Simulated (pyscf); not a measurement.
PySCF, gas phase, ωB97X-D3(BJ)/def2-SVP geometries. MP2 and CC: frozen core, UHF for open shells. ΔMP2 is the change of the MP2 total energy from the triple- to the quadruple-zeta basis.

Task: For HB=O (SMILES B=O) + H₂C=CH₂ (SMILES C=C) -> H₂C=CH–BH–OH (SMILES C=CBO), an addition across a multiple bond or ene-type step (singlet surface; C–H broken, B–C, H–O formed), PBE/def2-TZVP gives ΔE‡ = 39.4 kcal/mol and ΔE = -15.8 kcal/mol (zero: the separated reactants). In which direction and how far do B3LYP-D3(BJ)/def2-TZVP, ωB97M-D3(BJ)/def2-TZVP, CCSD(T)/def2-TZVPP + ΔMP2(QZVPP) move these?

Result: B3LYP-D3(BJ): ΔE‡ = 47.4 kcal/mol, ΔE = -15.0 kcal/mol; ωB97M-D3(BJ): ΔE‡ = 47.4 kcal/mol, ΔE = -15.6 kcal/mol; CCSD(T): ΔE‡ = 48.9 kcal/mol, ΔE = -15.6 kcal/mol. PBE's barrier lies under all of them, by 7.9 to 9.4 kcal/mol. Its reaction energy is close to all of theirs, and slightly more negative. Low barriers are usual for a GGA, whose delocalisation error favours stretched bonds. On the product side the descent ends in a point that may be a rotor saddle (no frequency run), 1.6 kcal/mol over the lowest minimum found and 62.6 kcal/mol under the saddle at ωB97X-D3(BJ)/def2-TZVP. At ωB97X-D3(BJ)/def2-TZVP the barrier from the zero used here is 46.5 kcal/mol. The same reactants have a lower exit, to cyclic C₂H₅BO (SMILES B1CCO1) (barrier +33.3 kcal/mol at ωB97M-D3(BJ)/def2-TZVP, against +47.4 kcal/mol here). H₂C=CH–BH–OH lies 23.3 kcal/mol over its isomer H₃C–CH₂–B=O (electronic energy, ωB97M-D3(BJ)/def2-TZVP). This is the saddle that the search found; another between the same sides may lie lower. The CCSD(T) − MP2 part came from the unnamed code, without density fitting, on the same reference.
